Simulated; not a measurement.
input.yaml

```yaml
crystal:
  periodic: [false, false, false]
  atoms:
    - { symbol: B, position_ang: [-0.248648, 0.346117, -0.858054] }
    - { symbol: F, position_ang: [0.82047, 1.093177, -0.527503] }
    - { symbol: H, position_ang: [-0.049307, -0.650825, -1.518841] }
    - { symbol: H, position_ang: [-1.343054, 0.779487, -0.56696] }
    - { symbol: H, position_ang: [0.925106, -0.412468, 1.877404] }
    - { symbol: Cl, position_ang: [-0.104666, -1.15549, 1.594055] }
magnetization:
  spin_polarized: true
basis:
  gaussian: { orbitals: def2-SVPD }
hamiltonian:
  xc: pbe
  dispersion: d4
neb:
  order_check: false
  images: 9
  f_tol: 0.03
  max_iterations: 60
  initial_path: linear
  final_atoms:
    - { symbol: B, position_ang: [-0.55407796, -0.20436403, -0.44603286] }
    - { symbol: F, position_ang: [1.2056082, 0.92605854, 0.24713996] }
    - { symbol: H, position_ang: [0.01564121, -0.66245787, -1.40370666] }
    - { symbol: H, position_ang: [-1.2731024, 0.7623242, -0.45544818] }
    - { symbol: H, position_ang: [1.22615671, 0.41681134, 1.04052767] }
    - { symbol: Cl, position_ang: [-0.62032476, -1.23837418, 1.01762107] }
```

Launched with:

```bash
$ dft run input.yaml --threads 2 --pin off --max-ram 3072MiB --backend cpu --events-out ev --progress --plain --runs-dir out
```

Hardware: 2 threads of Arm Neoverse V2, on a shared host.

Question: Roughly how long does this run take, and how much memory?

Answer: 2.1 min, with a peak of 0.17 GiB, for 9 band iterations.
